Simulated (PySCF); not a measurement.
**Gas-phase XPS of 2-chlorothiazole, computed**

2-chlorothiazole, C3H2ClNS.
Bonds: Cl1–C2, C2–N3 (aromatic), N3–C4 (aromatic), C4–C5 (aromatic), C5–S6 (aromatic), C2–S6 (aromatic). Hydrogens: H7 on C4; H8 on C5.

Level of theory: PySCF, delta-SCF UKS SCAN, pcX-2 on the ionised atom, pcseg-1 elsewhere, spin-free X2C. Vertical ΔSCF values, vacuum level as zero.

**Question.** List the computed XPS lines with their assignment.

**Answer.** 
| atom(s) | bonded to | level | binding energy (eV) | 2p1/2 (eV) | above the level's lowest (eV) | count |
| --- | --- | --- | --- | --- | --- | --- |
| Cl1 | C | Cl 2p3/2 | 206.89 | 208.54 | 0.00 | 1 |
| C5 | S (aromatic in the SMILES), C (aromatic in the SMILES) and H | C 1s | 291.20 | – | 0.00 | 1 |
| C4 | N (aromatic in the SMILES), C (aromatic in the SMILES) and H | C 1s | 291.54 | – | +0.34 | 1 |
| C2 | Cl, N (aromatic in the SMILES) and S (aromatic in the SMILES) | C 1s | 293.30 | – | +2.10 | 1 |
| N3 | 2 C (aromatic in the SMILES) | N 1s | 405.08 | – | 0.00 | 1 |
| S6 | 2 C (aromatic in the SMILES) | S 1s | 2478.55 | – | 0.00 | 1 |
| Cl1 | C | Cl 1s | 2829.49 | – | 0.00 | 1 |

The listed C 1s values span 2.10 eV, from C5 (bonded to S (aromatic in the SMILES), C (aromatic in the SMILES) and H) to C2 (bonded to Cl, N (aromatic in the SMILES) and S (aromatic in the SMILES)).

**Question.** Which photon energy gives electrons from N 1s of N3 a kinetic energy of 50 eV, and what is their de Broglie wavelength?

**Answer.** hν = 405.08 + 50 = 455.08 eV, recoil neglected; λ = 12.264 Å/√(E/eV) = 1.73 Å.

Not every level is listed. Spin–orbit and ligand-field terms were added within each 2p shell after the spin-free SCF. 2p1/2 minus 2p3/2 (ligand field included): Cl 1.65 eV. Geometry: GFN2-xTB; no solvent, vibrations or thermal averaging.

The PySCF run behind this (8 atoms in its input) took 32 s of wall time on one thread (processor not recorded).
